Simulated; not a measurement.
Program: an electronic-structure code.

Input file:

```yaml
crystal:
  periodic: [false, false, false]
  atoms:
    - { symbol: Si, position_ang: [-0.010914, 0.023633, -0.161189] }
    - { symbol: F, position_ang: [-0.097817, -0.210011, 1.454034] }
    - { symbol: C, position_ang: [1.780745, 0.003212, -0.686654] }
    - { symbol: H, position_ang: [2.25373, -0.962404, -0.446703] }
    - { symbol: H, position_ang: [1.860243, 0.161106, -1.775343] }
    - { symbol: H, position_ang: [2.350525, 0.800978, -0.183954] }
    - { symbol: H, position_ang: [-0.647221, 1.337087, -0.45959] }
    - { symbol: H, position_ang: [-0.777069, -1.074595, -0.813919] }
    - { symbol: H, position_ang: [0.014178, -0.079004, 4.140018] }
magnetization:
  spin_polarized: true
  initial_magnetization: 1
basis:
  gaussian: { orbitals: def2-SVP }
hamiltonian:
  xc: b3lyp
  dispersion: d4
neb:
  order_check: false
  images: 0
  f_tol: 0.05
  max_iterations: 8
  final_atoms:
    - { symbol: Si, position_ang: [-0.21473064, -0.22913987, -0.26423238] }
    - { symbol: F, position_ang: [0.7319046, 0.64003835, 2.57586764] }
    - { symbol: C, position_ang: [1.6537769, -0.08917752, -0.47317775] }
    - { symbol: H, position_ang: [2.12519518, -1.08329979, -0.50821088] }
    - { symbol: H, position_ang: [1.90619656, 0.44762799, -1.40407562] }
    - { symbol: H, position_ang: [2.06853761, 0.4662815, 0.38055569] }
    - { symbol: H, position_ang: [-0.89818226, 1.09771736, -0.29937933] }
    - { symbol: H, position_ang: [-0.85615594, -1.17224873, -1.23020791] }
    - { symbol: H, position_ang: [0.209858, -0.0777973, 2.28956055] }
  initial_path:
    images:
      - { positions_ang: [[-0.010914, 0.023633, -0.161189], [-0.097817, -0.210011, 1.454034], [1.780745, 0.003212, -0.686654], [2.25373, -0.962404, -0.446703], [1.860243, 0.161106, -1.775343], [2.350525, 0.800978, -0.183954], [-0.647221, 1.337087, -0.45959], [-0.777069, -1.074595, -0.813919], [0.014178, -0.079004, 4.140018]] }
      - { positions_ang: [[-0.00816838, 0.01770353, -0.1209995], [-0.07361057, -0.15865818, 1.55041629], [1.7765154, 0.00299151, -0.6705183], [2.21832953, -0.98267231, -0.52319653], [1.84833782, 0.25391603, -1.73055367], [2.36667933, 0.73062264, -0.10970665], [-0.65740381, 1.30085487, -0.46571835], [-0.75448933, -1.10360477, -0.7329266], [0.01021001, -0.06115132, 3.86990332]] }
      - { positions_ang: [[-0.00542276, 0.01177406, -0.08081], [-0.04940414, -0.10730537, 1.64679857], [1.77228581, 0.00277102, -0.6543826], [2.18292906, -1.00294061, -0.59969006], [1.83643263, 0.34672607, -1.68576434], [2.38283366, 0.66026728, -0.0354593], [-0.66758662, 1.26462273, -0.47184669], [-0.73190966, -1.13261453, -0.65193421], [0.00624202, -0.04329864, 3.59978864]] }
      - { positions_ang: [[-0.00267714, 0.00584458, -0.0406205], [-0.02519771, -0.05595255, 1.74318086], [1.76805621, 0.00255052, -0.6382469], [2.14752859, -1.02320892, -0.6761836], [1.82452745, 0.4395361, -1.64097501], [2.39898799, 0.58991192, 0.03878805], [-0.67776943, 1.2283906, -0.47797504], [-0.70932999, -1.1616243, -0.57094181], [0.00227404, -0.02544596, 3.32967396]] }
      - { positions_ang: [[6.848e-05, -8.489e-05, -0.00043101], [-0.00099128, -0.00459974, 1.83956315], [1.76382662, 0.00233003, -0.6221112], [2.11212812, -1.04347722, -0.75267713], [1.81262226, 0.53234613, -1.59618568], [2.41514232, 0.51955656, 0.11303539], [-0.68795224, 1.19215846, -0.48410338], [-0.68675033, -1.19063406, -0.48994942], [-0.00169395, -0.00759328, 3.05955927]] }
      - { positions_ang: [[-0.0536313, -0.05734863, -0.06638135], [0.18223269, 0.15655979, 2.02363927], [1.73631419, -0.02054686, -0.58487784], [2.11539489, -1.05343287, -0.69156057], [1.83601584, 0.5111666, -1.54815817], [2.32849114, 0.50623779, 0.17991547], [-0.74050975, 1.16854819, -0.43792237], [-0.72910173, -1.18603773, -0.67501404], [0.05119404, -0.02514428, 2.86705959]] }
      - { positions_ang: [[-0.10733108, -0.11461238, -0.13233169], [0.36545666, 0.31771931, 2.20771539], [1.70880176, -0.04342374, -0.54764448], [2.11866165, -1.06338851, -0.63044401], [1.85940941, 0.48998706, -1.50013065], [2.24183996, 0.49291903, 0.24679554], [-0.79306725, 1.14493791, -0.39174136], [-0.77145313, -1.18144139, -0.86007866], [0.10408202, -0.04269529, 2.67455991]] }
      - { positions_ang: [[-0.16103086, -0.17187612, -0.19828204], [0.54868063, 0.47887883, 2.39179152], [1.68128933, -0.06630063, -0.51041111], [2.12192842, -1.07334415, -0.56932744], [1.88280299, 0.46880752, -1.45210314], [2.15518878, 0.47960026, 0.31367562], [-0.84562476, 1.12132764, -0.34556034], [-0.81380454, -1.17684506, -1.04514328], [0.15697001, -0.06024629, 2.48206023]] }
      - { positions_ang: [[-0.21473064, -0.22913987, -0.26423238], [0.7319046, 0.64003835, 2.57586764], [1.6537769, -0.08917752, -0.47317775], [2.12519518, -1.08329979, -0.50821088], [1.90619656, 0.44762799, -1.40407562], [2.06853761, 0.4662815, 0.38055569], [-0.89818226, 1.09771736, -0.29937933], [-0.85615594, -1.17224873, -1.23020791], [0.209858, -0.0777973, 2.28956055]] }
```

Launched with:

```bash
$ dft run input.yaml --threads 2 --pin off --max-ram 3072MiB --backend cpu --events-out ev --progress --plain --runs-dir out
```

What happens when this is run?

The program refused the input.

```
Error: 2 input errors — fix all and re-run
  1. invalid value for `neb.images`: must be ≥ 1; got 0
  2. invalid value for `neb.initial_path`: its number of entries is 9 where neb.images is 0 — a listed band holds both endpoints and every movable image in path order, neb.images + 2 = 2 entries, and is never re-spaced: set neb.images to 7, or list 2 entries
```

Time and hardware: the B3LYP-D4/def2-SVP path search behind this (9 atoms in its input) lasted 0.03 s of wall time on 2 threads of Arm Neoverse V1. The host was shared, and the program was a development build.
